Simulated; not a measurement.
We consider hcp Hf, described by PBEsol (plane waves, PAW).

Settings: plane-wave cutoff 500 eV, 18×18×1 k mesh (along the axes of the cell as run), Fermi–Dirac smearing 0.1 eV, scalar-relativistic PAW data made under PBE.

### Question
What does this level give for the surface energy of the (10-11) face, if the crystal is cut between two closely spaced planes, so that a single plane lies outermost on both sides?

### Answer

- surface energy of the (10-11) face: 2.50 J/m²

The slab of 12 atoms is relaxed and unreconstructed. The value holds for this termination only: the face can also be cut between widely spaced planes, which keeps the close pairs whole.

Spin–orbit coupling is not included.

Cost on a shared machine: very roughly 2.3 core-hours.
